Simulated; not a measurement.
The input (input.yaml):

```yaml
crystal:
  periodic: [false, false, false]
  atoms:
    - { symbol: B, position_ang: [0.034874, -0.036452, -0.120116] }
    - { symbol: H, position_ang: [-0.124666, 0.538997, 0.944622] }
    - { symbol: "N", position_ang: [1.296891, 0.019064, -0.749096] }
    - { symbol: H, position_ang: [1.489714, -0.438165, -1.642509] }
    - { symbol: H, position_ang: [2.089189, 0.523862, -0.356707] }
    - { symbol: O, position_ang: [-0.985284, -0.741851, -0.729957] }
    - { symbol: H, position_ang: [-1.807718, -0.712155, -0.212737] }
basis:
  gaussian: { orbitals: def2-SVP }
hamiltonian:
  xc: blyp
  dispersion: d4
md:
  timestep: 1.0
  n_steps: 250
  ensemble: nve
  temperature: 500.0
  initial_velocities: maxwell_boltzmann
  seed: 728056
  masses: [{ species: H, mass: 2.014 }]
```

Run as:

```bash
$ dft run input.yaml --threads 1 --pin off --max-ram 2048MiB --backend cpu --events-out ev --progress --plain --runs-dir out
```

Hardware: 1 thread of Arm Neoverse V1 (shared host).

Question: Roughly how long does this run take, and how much memory?

Answer: 5 min, with a peak of 0.099 GiB, for 251 ionic steps.
